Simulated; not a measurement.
The pair A = NH3 (SMILES N) (first 4 atoms), B = C2H4 (SMILES C=C); geometry from B3LYP-D3(BJ)/def2-TZVP.
(charge 0, multiplicity 1):
```xyz
10

N      0.123    -0.087    -0.166
H      0.329     0.708    -0.760
H      0.724    -0.849    -0.460
H     -0.833    -0.365    -0.354
C     -0.435    -0.310     4.140
C      0.359     0.424     3.373
H     -1.126    -1.029     3.716
H     -0.431    -0.225     5.221
H      1.047     1.141     3.807
H      0.352     0.335     2.292
```

Frozen-core correlation. MP2 and its Hartree–Fock in aug-cc-pVTZ are density fitted.

Run with an electronic-structure code.

The counterpoise-corrected interaction energy is E(AB) − E(A in the pair's basis) − E(B in the pair's basis). Total energies (hartree):

| level | AB | A in the pair's basis | B in the pair's basis |
|---|---|---|---|
| HF/aug-cc-pVDZ | -134.2497765 | -56.2057590 | -78.0437706 |
| MP2/aug-cc-pVDZ | -134.7357957 | -56.4057538 | -78.3284539 |
| HF/aug-cc-pVTZ | -134.2852731 | -56.2202718 | -78.0647939 |
| MP2/aug-cc-pVTZ | -134.8670510 | -56.4606971 | -78.4044847 |
| CCSD(T)/aug-cc-pVDZ | -134.7965233 | -56.4262637 | -78.3686742 |

Problem. Work out the counterpoise-corrected interaction energy at the basis-set limit: extrapolate the MP2 correlation part as X⁻³, take Hartree–Fock from the larger set, and add the CCSD(T) − MP2 difference of aug-cc-pVDZ.

Solution. 
1. Differences (1 hartree = 627.509 kcal/mol): HF/aug-cc-pVDZ -0.155; MP2/aug-cc-pVDZ -0.996; HF/aug-cc-pVTZ -0.130; MP2/aug-cc-pVTZ -1.173; CCSD(T)/aug-cc-pVDZ -0.995.
2. Correlation parts, MP2 less HF: -0.842 in aug-cc-pVDZ (X = 2), -1.043 in aug-cc-pVTZ (X = 3).
3. Limit (3³·(-1.043) − 2³·(-0.842))/(3³ − 2³) = -1.128; with HF/aug-cc-pVTZ it gives -1.258.
4. CCSD(T) less MP2 in aug-cc-pVDZ: 0.002.
Result: -1.26 kcal/mol, against -1.00 at MP2/aug-cc-pVDZ. It is an estimate of this method's limit, not of the exact value.
